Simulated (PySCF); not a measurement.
C6H9 (doublet state).
SMILES with atom numbers: `[CH3:1][C:2]12[CH2:3][C:4]([CH2:5]1)[CH2:6]2` (hydrogens: H7, H8, H9 on C1; H10, H11 on C3; H12, H13 on C5; H14, H15 on C6)

Cartesian coordinates in Å at the GFN2-xTB level; atoms count from 1:
```xyz
15
C6H9 angstrom
C      1.3532   -0.9785    0.2274
C      0.1402   -0.1013    0.0217
C     -0.7176    0.5104    1.1434
C     -1.2853    0.9304   -0.2186
C     -1.1410   -0.5102   -0.7261
C      0.1309    1.2503   -0.7140
H      1.0749   -1.8757    0.7766
H      1.7706   -1.2686   -0.7348
H      2.1105   -0.4390    0.7927
H     -1.3109   -0.1759    1.7401
H     -0.2566    1.2834    1.7506
H     -1.7637   -1.2672   -0.2591
H     -1.0610   -0.6546   -1.7991
H      0.6512    2.0751   -0.2365
H      0.3001    1.2293   -1.7862
```

Theory: UKS B3LYP, pcH-1 on C H, non-relativistic, mean-field spin-orbit, GIAO in PySCF 2.14.0. Geometry: GFN2-xTB; no solvent, vibrations or thermal averaging. The geometry wasn't refined by DFT: couplings that depend on bond lengths, twists or pyramidal angles can differ widely from those at the functional's own minimum. No stability test was run, so a lower SCF solution isn't excluded.

Problem. Where do the isotropic ENDOR lines of C4, C1, C2, C3/C5/C6, H7/H8/H9 and H10 (×6) fall at 1206.2 mT, to first order?

Solution. For S = 1/2 in fast tumbling each set of equivalent nuclei gives two lines, ν± = |νn ± a/2| to first order, with νn = g_N μN B/h and μN/h = 7.62259 MHz/T.

```tsv
nuclei	isotope	g_N	νn (MHz)	a_iso (MHz)	lower line (MHz)	upper line (MHz)
C4	13C	1.4048	12.92	328.29	151.23	177.06
C1	13C	1.4048	12.92	100.89	37.53	63.36
C2	13C	1.4048	12.92	75.22	24.69	50.52
C3/C5/C6	13C	1.4048	12.92	9.40	8.22	17.62
H7/H8/H9	1H	5.5857	51.36	-4.46	49.13	53.59
H10 (×6)	1H	5.5857	51.36	-2.64	50.04	52.68
```

The rows for 13C, of low natural abundance, apply to labelled samples.

Problem. Which pairs are centred on the nuclear Larmor frequency, and which on half the coupling?

Solution. Centred on νn, since |a| < 2νn: C3/C5/C6, H7/H8/H9 and H10 (×6). Centred on |a|/2 and split by 2νn: C4, C1 and C2.

On one thread of an Arm Neoverse V2, shared host, this took 40 s of wall time (with the writing of density and orbital grids) and 1.0 GiB of memory at its peak.
